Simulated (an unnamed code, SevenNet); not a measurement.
# Chalcopyrite ZnSnP2: c axis length by level of theory

No measured value is used here.

```csv
level (code),value (Å)
SevenNet-0,11.415
LDA (unnamed code),?
PBE (unnamed code),11.435
RPBE (unnamed code),11.543
rVV10 (unnamed code),?
r²SCAN-D4 (unnamed code),11.287
HSE06 (unnamed code),11.347
```

Complete the blanks.


- LDA (unnamed code), value (Å): 11.182
- rVV10 (unnamed code), value (Å): 11.483

SevenNet-0, LDA, PBE, RPBE, rVV10, r²SCAN-D4, HSE06: the relaxation could not lower the start's symmetry, so the cell can be a saddle point above a distorted one. Cutoffs and k meshes differ between the levels. The unnamed code's density-functional and Hartree–Fock values are scalar-relativistic unless marked +SOC, with PAW data made under PBE.

Machine-learned potentials (SevenNet-0) are trained on DFT data: a solid inside that data is no test of them.
